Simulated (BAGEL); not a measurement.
# NH (imidogen): FCI/6-31G(d) (density fitting with qzvpp-jkfit, spherical functions)

What is the vertical electron affinity of NH (imidogen) at FCI/6-31G* (density fitting with qzvpp-jkfit, spherical functions)? 

Program for the calculation: BAGEL 1.2.2.

6 further runs of the same task are left out: 6 set aside as unsound or not needed.

### 1 The molecule

The species is NH (2 atoms), meant as a triplet with charge 0. As SMILES, `[NH]`. The bond length is the measured one.

Bond lengths: N1–H2 1.036 Å.

### 2 A single-point energy at FCI/6-31G(d) (density fitting with qzvpp-jkfit, spherical functions)

Input file input.json:

```json
{ "bagel" : [

{
  "title" : "molecule",
  "basis" : "6-31gs.json",
  "df_basis" : "qzvpp-jkfit",
  "angstrom" : true,
  "geometry" : [
    { "atom" : "N", "xyz" : [       0.000000,       0.000000,       0.000000 ] },
    { "atom" : "H", "xyz" : [       0.000000,       0.000000,       1.036210 ] }
  ]
},

{
  "title" : "hf"
},

{
  "title" : "fci",
  "nstate" : 1,
  "ncore" : 1,
  "nspin" : 2
}

]}
```

The basis set 6-31G* is read from a file made from the Basis Set Exchange's data (not shown).

On the command line:

```bash
$ BAGEL_NUM_THREADS=1 BAGEL input.json > input.out
```

Output:

```text
* using 1 threads per process

  ===============================================================
  ===============================================================

  *** Geometry ***

  { "atom" : "N", "xyz" : [      0.000000,      0.000000,      0.000000 ] },
  { "atom" : "H", "xyz" : [      0.000000,      0.000000,      1.958153 ] },

  Number of auxiliary basis functions:       95

  Since a DF basis is specified, we compute 2- and 3-index integrals:
    o Being stored without compression. Storage requirement is 0.000 GB

  Number of basis functions:       16
  Number of electrons      :        8

    * METHOD: MOLECULE                             0.01

  *** RHF ***

  === Nuclear Repulsion ===
     3.5747970727

      * DIIS with orbital gradients will be used.

  === RHF iteration (6-31gs.json) ===
      0        -54.83369350          0.02516667           0.00
      1        -54.84786838          0.00499622           0.00
      2        -54.84883763          0.00146539           0.00
      3        -54.84890922          0.00015435           0.00
      4        -54.84891081          0.00002274           0.00
      5        -54.84891085          0.00000259           0.00
      6        -54.84891085          0.00000027           0.00
      7        -54.84891085          0.00000002           0.00
      8        -54.84891085          0.00000001           0.00
    * SCF iteration converged.

    * Permanent dipole moment:
           (   -0.000000,    -0.000000,    -0.705992) a.u.

    * METHOD: HF                                   0.02

  ---------------------------
        FCI calculation
  ---------------------------

  Performs exactly the same way as Knowles & Handy 1984 CPL

  o alpha-beta strings
      length:          1470
  o size of the space
      determinant space:  143325
      spin-adapted space: 98280

  o single displacement lists (alpha)
      length:         65520
  o single displacement lists (beta)
      length:          2940
 Constructing space of all determinants that can formed by removing 1 electron from 4 alpha and 2 beta electrons.

 Space is made up of 4 determinants.
  o forming links

     guess   0:   closed 11.............      open ..11...........

  === FCI iteration ===

      0  0       -54.92225103     1.69e-03      0.13
      1  0       -55.06423985     5.48e-04      0.13
      2  0       -55.07590266     1.76e-04      0.12
      3  0       -55.07714134     5.98e-05      0.12
      4  0       -55.07729228     2.21e-05      0.12
      5  0       -55.07731220     8.39e-06      0.12
      6  0       -55.07731519     3.16e-06      0.12
      7  0       -55.07731561     1.24e-06      0.12
      8  0       -55.07731567     3.76e-07      0.13
      9  0       -55.07731567     1.12e-07      0.13
     10  0       -55.07731567     3.60e-08      0.13
     11  0       -55.07731567     1.14e-08      0.13
     12  0       -55.07731567     3.76e-09      0.13
     13  0       -55.07731567     1.34e-09      0.13
     14  0       -55.07731567     4.29e-10      0.12
     15  0       -55.07731567     1.25e-10      0.13
     16  0 *     -55.07731567     3.52e-11      0.11

     * ci vector, state   0, <S^2> = 2.0000
       22aa...........     0.9611399520
       22a....a.......    -0.1653953072

    * METHOD: FCI                                  2.20

  ===============================================================
```

It took 2.4 s on 1 thread of Arm Neoverse V2, shared host.

### 3 The doublet anion at the same level

Input file fci.json:

```json
{ "bagel" : [

{
  "title" : "molecule",
  "basis" : "6-31gs.json",
  "df_basis" : "qzvpp-jkfit",
  "angstrom" : true,
  "geometry" : [
    { "atom" : "N", "xyz" : [       0.000000,       0.000000,       0.000000 ] },
    { "atom" : "H", "xyz" : [       0.000000,       0.000000,       1.036210 ] }
  ]
},

{
  "title" : "hf"
},

{
  "title" : "fci",
  "nstate" : 1,
  "charge" : -1,
  "ncore" : 1,
  "nspin" : 1
}

]}
```

The basis set 6-31G* is read from a file made from the Basis Set Exchange's data (not shown).

On the command line:

```bash
$ BAGEL_NUM_THREADS=1 BAGEL fci.json > fci.out
```

Output:

```text
* using 1 threads per process

  ===============================================================
  ===============================================================

  *** Geometry ***

  { "atom" : "N", "xyz" : [      0.000000,      0.000000,      0.000000 ] },
  { "atom" : "H", "xyz" : [      0.000000,      0.000000,      1.958153 ] },

  Number of auxiliary basis functions:       95

  Since a DF basis is specified, we compute 2- and 3-index integrals:
    o Being stored without compression. Storage requirement is 0.000 GB

  Number of basis functions:       16
  Number of electrons      :        8

    * METHOD: MOLECULE                             0.01

  *** RHF ***

  === Nuclear Repulsion ===
     3.5747970727

      * DIIS with orbital gradients will be used.

  === RHF iteration (6-31gs.json) ===
      0        -54.83369350          0.02516667           0.00
      1        -54.84786838          0.00499622           0.00
      2        -54.84883763          0.00146539           0.00
      3        -54.84890922          0.00015435           0.00
      4        -54.84891081          0.00002274           0.00
      5        -54.84891085          0.00000259           0.00
      6        -54.84891085          0.00000027           0.00
      7        -54.84891085          0.00000002           0.00
      8        -54.84891085          0.00000001           0.00
    * SCF iteration converged.

    * Permanent dipole moment:
           (   -0.000000,    -0.000000,    -0.705992) a.u.

    * METHOD: HF                                   0.02

  ---------------------------
        FCI calculation
  ---------------------------

  Performs exactly the same way as Knowles & Handy 1984 CPL

  o alpha-beta strings
      length:          1820
  o size of the space
      determinant space:  621075
      spin-adapted space: 305760

  o single displacement lists (alpha)
      length:         65520
  o single displacement lists (beta)
      length:         17745
 Constructing space of all determinants that can formed by removing 1 electron from 4 alpha and 3 beta electrons.

 Space is made up of 4 determinants.
  o forming links

     guess   0:   closed 11.1...........      open ..1............

  === FCI iteration ===

      0  0       -54.82124588     9.26e-04      0.69
      1  0       -54.98700253     3.64e-04      0.66
      2  0       -55.00776505     1.16e-04      0.67
      3  0       -55.00981498     3.33e-05      0.65
      4  0       -55.00999030     1.09e-05      0.66
      5  0       -55.01000832     3.86e-06      0.66
      6  0       -55.01001079     1.46e-06      0.67
      7  0       -55.01001116     5.56e-07      0.67
      8  0       -55.01001121     1.91e-07      0.67
      9  0       -55.01001122     6.16e-08      0.67
     10  0       -55.01001122     1.97e-08      0.66
     11  0       -55.01001122     5.68e-09      0.66
     12  0       -55.01001122     1.84e-09      0.67
     13  0       -55.01001122     6.07e-10      0.67
     14  0       -55.01001122     1.78e-10      0.68
     15  0 *     -55.01001122     5.25e-11      0.59

     * ci vector, state   0, <S^2> = 0.7500
       22a2...........    -0.9502187515
       2aa2b..........     0.1103965764
       2ba2a..........    -0.0955747870
       a2a2b..........    -0.0644260323
       22ab...a.......     0.0579693535
       22a....2.......     0.0559123404
       22.2.a.........     0.0558738652
       2.a22..........    -0.0544004136

    * METHOD: FCI                                 10.95

  ===============================================================
```

It took 11 s on 1 thread of Arm Neoverse V2, shared host; peak memory 0.4 GiB.

### 4 Outcome

Level: FCI/6-31G* (density fitting with qzvpp-jkfit, spherical functions), 1 core orbital frozen.

| quantity | value |
| --- | --- |
| triplet NH: total energy | -55.07732 Eh |
| doublet anion: total energy | -55.01001 Eh |
| vertical electron affinity (to the doublet anion) | -1.831 eV |

In words: The anion lies 1.83 eV (177 kJ/mol) above the neutral: the electron isn't bound at this level, and such a value depends on the basis. Without diffuse functions anions come out too high.
